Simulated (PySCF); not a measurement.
H2S, charge +2, singlet, at a GFN2-xTB geometry of the parent state (a state made from the parent by changing its charge).

PySCF was given this input:
```python
from pyscf import gto, scf, dft

mol = gto.Mole()
mol.atom = '''
    S    -0.007575    0.103615   -0.002578
    H    -0.929143   -0.900722    0.043071
    H     1.050348   -0.757117   -0.001828
'''
mol.basis = '6-31g**'
mol.charge = 2
mol.spin = 0
mol.verbose = 5
mol.build()

mf = dft.RKS(mol)
mf.xc = 'b3lyp'
mf.kernel()
```

What does this run give for the HOMO-LUMO gap, Mulliken (on the basis functions themselves) charges in atom order, HOMO energy, nuclear repulsion energy, number of basis functions, total energy?


- HOMO-LUMO gap = 3.78 eV
- Mulliken (on the basis functions themselves) charges in atom order = S1 1.31, H2 0.35, H3 0.35
- HOMO energy = -28.96 eV
- nuclear repulsion energy = 12.6827 Eh
- number of basis functions = 28
- total energy = -398.216375 Ha
